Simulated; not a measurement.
# Bromine, solid Br2 (Cmce) under r²SCAN: how the Methfessel-Paxton smearing moves the result

Aim: find which Methfessel-Paxton smearing width is enough for energy and pressure. The geometry was relaxed under r²SCAN beforehand and stays fixed; 7 values are run, from 0.01 to 1.0 eV. Wanted are the values from which on the energy stays within 10 and 1 meV/atom, and the pressure within 0.5 GPa, of the narrowest run. Within the series other settings stay, but some runs also write fields, which adds to their time. Spin polarisation is left out.

Method: DFT r²SCAN, plane waves with PAW, scalar-relativistic.

1 further run of the same task is left out (set aside as unsound or not needed).

## Step 1: The structure to begin with

Symmetry: Cmce, No. 64, orthorhombic system. The conventional cell has a = 7.112 Å, b = 4.255 Å, c = 8.770 Å, α = 90.00°, β = 90.00°, γ = 90.00°. Br (site symmetry m) has 1 Br at 2.35 Å as nearest neighbours.

Structure file:

```cif
data_structure
_symmetry_space_group_name_H-M 'P 1'
_symmetry_Int_Tables_number 1
_cell_length_a 4.1439
_cell_length_b 4.1439
_cell_length_c 8.7700
_cell_angle_alpha 90.000
_cell_angle_beta 90.000
_cell_angle_gamma 61.780
_cell_volume 132.70
loop_
_atom_site_label
_atom_site_type_symbol
_atom_site_fract_x
_atom_site_fract_y
_atom_site_fract_z
_atom_site_occupancy
Br1 Br 0.86082 0.13918 0.11578 1
Br2 Br 0.63918 0.36082 0.61578 1
Br3 Br 0.13918 0.86082 0.88422 1
Br4 Br 0.36082 0.63918 0.38422 1
```

## Step 2: Width 0.01 eV

The run at 0.01 eV.

input.yaml reads:

```yaml
crystal:
  lattice:
    - [3.5561452287, -2.1274589715, 0.0]
    - [3.5561452287, 2.1274589715, 0.0]
    - [0.0, 0.0, 8.7699810166]
  atoms:
    - { symbol: Br, position: [0.8608174711, 0.1391825289, 0.1157818195] }
    - { symbol: Br, position: [0.6391825289, 0.3608174711, 0.6157818195] }
    - { symbol: Br, position: [0.1391825289, 0.8608174711, 0.8842181805] }
    - { symbol: Br, position: [0.3608174711, 0.6391825289, 0.3842181805] }
hamiltonian:
  xc: r2scan
  pseudopotentials:
    kind: paw
    paw:
      Br: "pseudopotentials/Br.paw"
basis:
  ecutwfc: 500
  fft_grid_basis: typed
kpoints:
  mp_grid: { grid: [9, 9, 4], shift: [0, 0, 0] }
magnetization:
  spin_polarized: false
scf:
  occupations: { method: methfessel_paxton, width: 0.01 }
  lower_state_search: "off"
output:
  stress: true
  write_density: true
  write_potential: true
  elf: true
  volumetric_format: npy
```

Started as:

```bash
$ dft run input.yaml --threads 2 --pin off --max-ram 5120MiB --backend cpu --events-out ev --progress --plain --runs-dir out
```

The log of the run (excerpt; [...] marks lines left out):

```text
Warning: RAYON_NUM_THREADS=2 ignored (pool sized by the plan → 2); use --threads N
[...]
Pseudopotentials: kind: paw
Pseudopotential: Br, paw, valence charge 7, recommended cutoff 500 eV (meta_gga), <dir>
Functional definition: r2SCAN
[...]
Crystal: 4 atoms, lattice volume = 132.700 Å³
Basis set: ecut = 500 eV, 3373 PW (Γ), exchange–correlation on 128×128×256 points (64 copies of the dense FFT grid, shifted against one another)
Bands: 18, of which v1, the nominal top of the filled ones, is band 14 counted from 1 (13 counted from 0)
Symmetry: 8 space group operations
Space group: Cmce (ITA 64), of the structure as read, at distance tolerance 5.1e-5 Å
k-points: 75 of 324
[...]
SCF iter   1: F=—  HF=-11171.421309 eV  |F-HF|=—  |Δ(HF+E_count)|=         —  Δρ=2.79e-3  dr2=7.03e-3  dr2_τ=3.05e-2  ethr=1.77e-3  ⟨swp⟩=7.0  Hψ=8015  notcnv=0
[...]
SCF iter   5: F=-11171.434222 eV  HF=-11171.434222 eV  |F-HF|=5.99e-8  |Δ(HF+E_count)|=   3.31e-6  S|Δr|=    0.00e0  Δρ=8.05e-6  dr2=8.41e-8  dr2_τ=8.03e-9  ethr=3.57e-10  ⟨swp⟩=8.4  Hψ=11276  notcnv=0
[...]
SCF converged after 5 iterations
Stability not checked: this state was not tested for a lower state beside it, because cold or Methfessel-Paxton smearing, or corrected tetrahedra, fill the levels in a way that the test cannot read (fill_not_monotonic; see scf.lower_state_search)
Free energy (F): -11171.434222 eV
[...]
E sigma→0 (E₀):  -11171.434222 eV
Fermi energy:    2.301946 eV
Step filling:    the computed levels leave a gap of 1.6828 eV = 168.3 smearing widths at the electron count; against every level under it full and every level over it empty, smearing changes F+E_penalty+E_count by +0.00e0 meV and its σ→0 estimate by +0.00e0 meV
[...]
--- Stress (GPa, compression-positive) ---
       -0.011164       0.000000       0.000000
        0.000000      -0.032018       0.000000
        0.000000       0.000000      -0.011664
  P = ⅓ Tr σ = -0.0183 GPa (-0.183 kbar)
--- Band table (eV; the first three rows and the last of 75) ---
  k-point 0: bands = ["-14.9955", "-14.4851", "-12.4807", "-11.4564", "-3.7710", "-2.3131", "-0.7557", "-0.5352", "-0.5156", "-0.2104", "0.2347", "0.9891", "1.1034", "1.4605", "3.1434", "4.1615", "7.8996", "8.5710"]
[...]
```

It took 12 s on 2 threads of Arm Neoverse V2, shared host; peak memory 0.71 GiB.

## Step 3: Width 0.03 eV

The run at 0.03 eV.

Edit input.yaml of step 2 so:

```diff
@@ -24,3 +24,3 @@
 scf:
-  occupations: { method: methfessel_paxton, width: 0.01 }
+  occupations: { method: methfessel_paxton, width: 0.03 }
   lower_state_search: "off"
@@ -28,5 +28 @@
   stress: true
-  write_density: true
-  write_potential: true
-  elf: true
-  volumetric_format: npy
```

Started as:

```bash
$ dft run input.yaml --threads 2 --pin off --max-ram 5120MiB --backend cpu --events-out ev --progress --plain --runs-dir out
```

The log of the run (excerpt; [...] marks lines left out):

```text
Warning: RAYON_NUM_THREADS=2 ignored (pool sized by the plan → 2); use --threads N
[...]
[... 3 set-up lines as earlier in the session ...]
[...]
Crystal: 4 atoms, lattice volume = 132.700 Å³
Basis set: ecut = 500 eV, 3373 PW (Γ), exchange–correlation on 128×128×256 points (64 copies of the dense FFT grid, shifted against one another)
Bands: 18, of which v1, the nominal top of the filled ones, is band 14 counted from 1 (13 counted from 0)
[... 2 set-up lines as earlier in the session ...]
k-points: 75 of 324
[...]
SCF iter   1: F=—  HF=-11171.421305 eV  |F-HF|=—  |Δ(HF+E_count)|=         —  Δρ=2.79e-3  dr2=7.03e-3  dr2_τ=3.05e-2  ethr=1.77e-3  ⟨swp⟩=6.7  Hψ=7948  notcnv=0
[...]
SCF iter   5: F=-11171.434222 eV  HF=-11171.434222 eV  |F-HF|=6.02e-8  |Δ(HF+E_count)|=   3.34e-6  S|Δr|=    0.00e0  Δρ=8.08e-6  dr2=8.46e-8  dr2_τ=8.09e-9  ethr=3.57e-10  ⟨swp⟩=4.4  Hψ=7026  notcnv=0
[...]
SCF converged after 5 iterations
Stability not checked: this state was not tested for a lower state beside it, because cold or Methfessel-Paxton smearing, or corrected tetrahedra, fill the levels in a way that the test cannot read (fill_not_monotonic; see scf.lower_state_search)
Free energy (F): -11171.434222 eV
[...]
E sigma→0 (E₀):  -11171.434222 eV
Fermi energy:    2.301947 eV
Step filling:    the computed levels leave a gap of 1.6828 eV = 56.1 smearing widths at the electron count; against every level under it full and every level over it empty, smearing changes F+E_penalty+E_count by +0.00e0 meV and its σ→0 estimate by +0.00e0 meV
[...]
--- Stress (GPa, compression-positive) ---
       -0.011165       0.000000       0.000000
        0.000000      -0.032020       0.000000
        0.000000       0.000000      -0.011659
  P = ⅓ Tr σ = -0.0183 GPa (-0.183 kbar)
```

It took 8.9 s on 2 threads of Arm Neoverse V2, shared host; peak memory 0.71 GiB.

## Step 4: Width 0.1 eV

The run at 0.1 eV.

Edit input.yaml of step 3 so:

```diff
@@ -24,3 +24,3 @@
 scf:
-  occupations: { method: methfessel_paxton, width: 0.03 }
+  occupations: { method: methfessel_paxton, width: 0.1 }
   lower_state_search: "off"
@@ -28 +28,5 @@
   stress: true
+  write_density: true
+  write_potential: true
+  elf: true
+  volumetric_format: npy
```

Started as:

```bash
$ dft run input.yaml --threads 2 --pin off --max-ram 5120MiB --backend cpu --events-out ev --progress --plain --runs-dir out
```

The log of the run (excerpt; [...] marks lines left out):

```text
Warning: RAYON_NUM_THREADS=2 ignored (pool sized by the plan → 2); use --threads N
[...]
[... 3 set-up lines as earlier in the session ...]
[...]
Crystal: 4 atoms, lattice volume = 132.700 Å³
Basis set: ecut = 500 eV, 3373 PW (Γ), exchange–correlation on 128×128×256 points (64 copies of the dense FFT grid, shifted against one another)
Bands: 18, of which v1, the nominal top of the filled ones, is band 14 counted from 1 (13 counted from 0)
[... 2 set-up lines as earlier in the session ...]
k-points: 75 of 324
[...]
SCF iter   1: F=—  HF=-11171.421095 eV  |F-HF|=—  |Δ(HF+E_count)|=         —  Δρ=2.79e-3  dr2=7.05e-3  dr2_τ=3.05e-2  ethr=1.77e-3  ⟨swp⟩=6.3  Hψ=7786  notcnv=0
[...]
Stability not checked: this state was not tested for a lower state beside it, because cold or Methfessel-Paxton smearing, or corrected tetrahedra, fill the levels in a way that the test cannot read (fill_not_monotonic; see scf.lower_state_search)
Free energy (F): -11171.434222 eV
[...]
E sigma→0 (E₀):  -11171.434222 eV
Fermi energy:    2.299143 eV
Step filling:    the computed levels leave a gap of 1.6828 eV = 16.8 smearing widths at the electron count; against every level under it full and every level over it empty, smearing changes F+E_penalty+E_count by +4.95e-32 meV and its σ→0 estimate by -1.73e-30 meV
[...]
--- Stress (GPa, compression-positive) ---
       -0.011161       0.000000       0.000000
        0.000000      -0.032012       0.000000
        0.000000       0.000000      -0.011609
  P = ⅓ Tr σ = -0.0183 GPa (-0.183 kbar)
--- Band table (eV; the first three rows and the last of 75) ---
  k-point 0: bands = ["-14.9955", "-14.4851", "-12.4806", "-11.4564", "-3.7710", "-2.3131", "-0.7557", "-0.5352", "-0.5156", "-0.2104", "0.2348", "0.9891", "1.1034", "1.4605", "3.1434", "4.1615", "7.8996", "8.5710"]
[...]
```

It took 12 s on 2 threads of Arm Neoverse V2, shared host; peak memory 0.71 GiB.

## Step 5: Width 0.2 eV

The run at 0.2 eV.

Edit input.yaml of step 4 so:

```diff
@@ -24,3 +24,3 @@
 scf:
-  occupations: { method: methfessel_paxton, width: 0.1 }
+  occupations: { method: methfessel_paxton, width: 0.2 }
   lower_state_search: "off"
@@ -28,5 +28 @@
   stress: true
-  write_density: true
-  write_potential: true
-  elf: true
-  volumetric_format: npy
```

Started as:

```bash
$ dft run input.yaml --threads 2 --pin off --max-ram 5120MiB --backend cpu --events-out ev --progress --plain --runs-dir out
```

The log of the run (excerpt; [...] marks lines left out):

```text
Warning: RAYON_NUM_THREADS=2 ignored (pool sized by the plan → 2); use --threads N
[...]
[... 3 set-up lines as earlier in the session ...]
[...]
Crystal: 4 atoms, lattice volume = 132.700 Å³
Basis set: ecut = 500 eV, 3373 PW (Γ), exchange–correlation on 128×128×256 points (64 copies of the dense FFT grid, shifted against one another)
Bands: 18, of which v1, the nominal top of the filled ones, is band 14 counted from 1 (13 counted from 0)
[... 2 set-up lines as earlier in the session ...]
k-points: 75 of 324
[...]
SCF iter   1: F=—  HF=-11171.420852 eV  |F-HF|=—  |Δ(HF+E_count)|=         —  Δρ=2.80e-3  dr2=7.12e-3  dr2_τ=3.04e-2  ethr=1.77e-3  ⟨swp⟩=5.5  Hψ=7360  notcnv=0
[...]
SCF iter   6: F=-11171.434222 eV  HF=-11171.434222 eV  |F-HF|=4.15e-9  |Δ(HF+E_count)|=   1.01e-7  S|Δr|=    0.00e0  Δρ=1.77e-6  dr2=6.37e-9  dr2_τ=6.69e-10  ethr=3.57e-10  ⟨swp⟩=5.0  Hψ=5415  notcnv=0
[...]
SCF converged after 6 iterations
Stability not checked: this state was not tested for a lower state beside it, because cold or Methfessel-Paxton smearing, or corrected tetrahedra, fill the levels in a way that the test cannot read (fill_not_monotonic; see scf.lower_state_search)
Free energy (F): -11171.434222 eV
[...]
E sigma→0 (E₀):  -11171.434222 eV
Fermi energy:    2.284484 eV
Step filling:    the computed levels leave a gap of 1.6828 eV = 8.4 smearing widths at the electron count; against every level under it full and every level over it empty, smearing changes F+E_penalty+E_count by +3.09e-8 meV and its σ→0 estimate by -2.67e-7 meV
[...]
--- Stress (GPa, compression-positive) ---
       -0.011195       0.000000       0.000000
        0.000000      -0.032011       0.000000
        0.000000       0.000000      -0.011815
  P = ⅓ Tr σ = -0.0183 GPa (-0.183 kbar)
```

It took 8.6 s on 2 threads of Arm Neoverse V2, shared host; peak memory 0.71 GiB.

## Step 6: Width 0.3 eV

The run at 0.3 eV.

Edit input.yaml of step 5 so:

```diff
@@ -24,3 +24,3 @@
 scf:
-  occupations: { method: methfessel_paxton, width: 0.2 }
+  occupations: { method: methfessel_paxton, width: 0.3 }
   lower_state_search: "off"
```

Started as:

```bash
$ dft run input.yaml --threads 2 --pin off --max-ram 5120MiB --backend cpu --events-out ev --progress --plain --runs-dir out
```

The log of the run (excerpt; [...] marks lines left out):

```text
Warning: RAYON_NUM_THREADS=2 ignored (pool sized by the plan → 2); use --threads N
[...]
[... 3 set-up lines as earlier in the session ...]
[...]
Crystal: 4 atoms, lattice volume = 132.700 Å³
Basis set: ecut = 500 eV, 3373 PW (Γ), exchange–correlation on 128×128×256 points (64 copies of the dense FFT grid, shifted against one another)
Bands: 18, of which v1, the nominal top of the filled ones, is band 14 counted from 1 (13 counted from 0)
[... 2 set-up lines as earlier in the session ...]
k-points: 75 of 324
[...]
SCF iter   1: F=—  HF=-11171.421420 eV  |F-HF|=—  |Δ(HF+E_count)|=         —  Δρ=2.78e-3  dr2=6.99e-3  dr2_τ=3.06e-2  ethr=1.77e-3  ⟨swp⟩=5.6  Hψ=7397  notcnv=0
[...]
SCF iter   5: F=-11171.434220 eV  HF=-11171.434220 eV  |F-HF|=5.72e-8  |Δ(HF+E_count)|=   3.08e-6  S|Δr|=    0.00e0  Δρ=7.63e-6  dr2=7.78e-8  dr2_τ=7.67e-9  ethr=3.57e-10  ⟨swp⟩=4.4  Hψ=7023  notcnv=0
[...]
SCF converged after 5 iterations
Stability not checked: this state was not tested for a lower state beside it, because cold or Methfessel-Paxton smearing, or corrected tetrahedra, fill the levels in a way that the test cannot read (fill_not_monotonic; see scf.lower_state_search)
Free energy (F): -11171.434220 eV
[...]
E sigma→0 (E₀):  -11171.434231 eV
Entropy (-TS):   0.000045 eV (0.011 meV/atom)
Fermi energy:    2.282782 eV
Step filling:    the computed levels leave a gap of 1.6828 eV = 5.6 smearing widths at the electron count; against every level under it full and every level over it empty, smearing changes F+E_penalty+E_count by +2.33e-3 meV and its σ→0 estimate by -8.99e-3 meV
[...]
--- Stress (GPa, compression-positive) ---
       -0.011128       0.000000       0.000000
        0.000000      -0.032005       0.000000
        0.000000       0.000000      -0.011930
  P = ⅓ Tr σ = -0.0184 GPa (-0.184 kbar)
```

It took 8.5 s on 2 threads of Arm Neoverse V2, shared host; peak memory 0.71 GiB.

## Step 7: Width 0.6 eV

The run at 0.6 eV.

Edit input.yaml of step 6 so:

```diff
@@ -24,3 +24,3 @@
 scf:
-  occupations: { method: methfessel_paxton, width: 0.3 }
+  occupations: { method: methfessel_paxton, width: 0.6 }
   lower_state_search: "off"
@@ -28 +28,5 @@
   stress: true
+  write_density: true
+  write_potential: true
+  elf: true
+  volumetric_format: npy
```

Started as:

```bash
$ dft run input.yaml --threads 2 --pin off --max-ram 5120MiB --backend cpu --events-out ev --progress --plain --runs-dir out
```

The log of the run (excerpt; [...] marks lines left out):

```text
Warning: RAYON_NUM_THREADS=2 ignored (pool sized by the plan → 2); use --threads N
band count auto-derived: 19 (N_el = 28.0; filled up to band 14; 18 by the electrons, moments and atoms)
[...]
[... 3 set-up lines as earlier in the session ...]
[...]
Crystal: 4 atoms, lattice volume = 132.700 Å³
Basis set: ecut = 500 eV, 3373 PW (Γ), exchange–correlation on 128×128×256 points (64 copies of the dense FFT grid, shifted against one another)
Bands: 19, of which v1, the nominal top of the filled ones, is band 14 counted from 1 (13 counted from 0)
[... 2 set-up lines as earlier in the session ...]
k-points: 75 of 324
[...]
Free energy (F): -11171.424444 eV
[...]
E sigma→0 (E₀):  -11171.441902 eV
Entropy (-TS):   0.069831 eV (17.458 meV/atom)
Fermi energy:    2.363203 eV
Step filling:    the computed levels leave a gap of 1.6779 eV = 2.8 smearing widths at the electron count; against every level under it full and every level over it empty, smearing changes F+E_penalty+E_count by +9.824 meV and its σ→0 estimate by -7.634 meV
[...]
--- Stress (GPa, compression-positive) ---
        0.002872       0.000000       0.000000
        0.000000      -0.096846       0.000000
        0.000000       0.000000      -0.283284
  P = ⅓ Tr σ = -0.1258 GPa (-1.258 kbar)
--- Band table (eV; the first three rows and the last of 75) ---
  k-point 0: bands = ["-14.9980", "-14.4879", "-12.4817", "-11.4573", "-3.7755", "-2.3174", "-0.7578", "-0.5368", "-0.5147", "-0.2094", "0.2337", "0.9882", "1.1051", "1.4625", "3.1404", "4.1584", "7.9009", "8.5705", "9.1398"]
[...]
```

Wall time 13 s (2 threads of Arm Neoverse V2, shared host); peak memory 0.72 GiB.

## Step 8: Width 1.0 eV

The run at 1.0 eV.

Edit input.yaml of step 7 so:

```diff
@@ -24,3 +24,3 @@
 scf:
-  occupations: { method: methfessel_paxton, width: 0.6 }
+  occupations: { method: methfessel_paxton, width: 1.0 }
   lower_state_search: "off"
@@ -28,5 +28 @@
   stress: true
-  write_density: true
-  write_potential: true
-  elf: true
-  volumetric_format: npy
```

Started as:

```bash
$ dft run input.yaml --threads 2 --pin off --max-ram 5120MiB --backend cpu --events-out ev --progress --plain --runs-dir out
```

The log of the run (excerpt; [...] marks lines left out):

```text
Warning: RAYON_NUM_THREADS=2 ignored (pool sized by the plan → 2); use --threads N
band count auto-derived: 21 (N_el = 28.0; filled up to band 14; 18 by the electrons, moments and atoms)
[...]
[... 3 set-up lines as earlier in the session ...]
[...]
Crystal: 4 atoms, lattice volume = 132.700 Å³
Basis set: ecut = 500 eV, 3373 PW (Γ), exchange–correlation on 128×128×256 points (64 copies of the dense FFT grid, shifted against one another)
Bands: 21, of which v1, the nominal top of the filled ones, is band 14 counted from 1 (13 counted from 0)
[... 2 set-up lines as earlier in the session ...]
k-points: 75 of 324
[...]
SCF iter   5: F=-11171.250894 eV  HF=-11171.250894 eV  |F-HF|=5.10e-8  |Δ(HF+E_count)|=   3.66e-6  S|Δr|=    0.00e0  Δρ=7.91e-6  dr2=6.40e-8  dr2_τ=7.41e-9  ethr=3.57e-10  ⟨swp⟩=4.0  Hψ=7665  notcnv=0
[...]
SCF converged after 5 iterations
Stability not checked: this state was not tested for a lower state beside it, because cold or Methfessel-Paxton smearing, or corrected tetrahedra, fill the levels in a way that the test cannot read (fill_not_monotonic; see scf.lower_state_search)
Free energy (F): -11171.250894 eV
[...]
E sigma→0 (E₀):  -11171.355486 eV
Entropy (-TS):   0.418370 eV (104.592 meV/atom)
Fermi energy:    1.897956 eV
Step filling:    the computed levels leave a gap of 1.6791 eV = 1.7 smearing widths at the electron count; against every level under it full and every level over it empty, smearing changes F+E_penalty+E_count by +183.489 meV and its σ→0 estimate by +78.896 meV
[...]
--- Stress (GPa, compression-positive) ---
       -0.084640       0.000000       0.000000
        0.000000      -0.479722       0.000000
        0.000000       0.000000      -0.852100
  P = ⅓ Tr σ = -0.4722 GPa (-4.722 kbar)
```

Run time: 9.2 s. Hardware: 2 threads of Arm Neoverse V2, shared host; peak memory 0.72 GiB.

## Step 9: Convergence table

Differences are taken from the run at 0.01 eV.

```csv
smearing (eV),F (meV/atom),E(σ → 0) (meV/atom),P (GPa),SCF cycles,CPU time
0.01,0.00,0.00,-0.02,5,23 s
0.03,0.00,0.00,-0.02,5,17 s
0.1,0.00,0.00,-0.02,5,23 s
0.2,0.00,0.00,-0.02,6,17 s
0.3,0.00,0.00,-0.02,5,17 s
0.6,2.44,-1.92,-0.13,5,25 s
1.0,45.83,19.68,-0.47,5,18 s
```

## Step 10: Outcome

| quantity | value |
| --- | --- |
| E(σ → 0) stays within 10 meV/atom of 0.01 eV | up to 0.6 eV |
| E(σ → 0) stays within 1 meV/atom | up to 0.3 eV |
| pressure stays within 0.5 GPa | up to 1.0 eV |
| pressure at 0.01 eV | -0.02 GPa |

**Reading.** The far end, 1.0 eV, lies +19.7 meV/atom and -0.5 GPa from the yardstick. The free energy F moves by +45.8 meV/atom over the range, and the estimate for σ → 0 by +19.7. While the width stays far under the gap, it changes nothing. The cell taken over is 4 % larger than the measured one (31.89 Å³/atom, COD).

The gaps are Kohn-Sham values of a semilocal functional, not quasiparticle or optical gaps. Such gaps usually fall short of the measured ones.
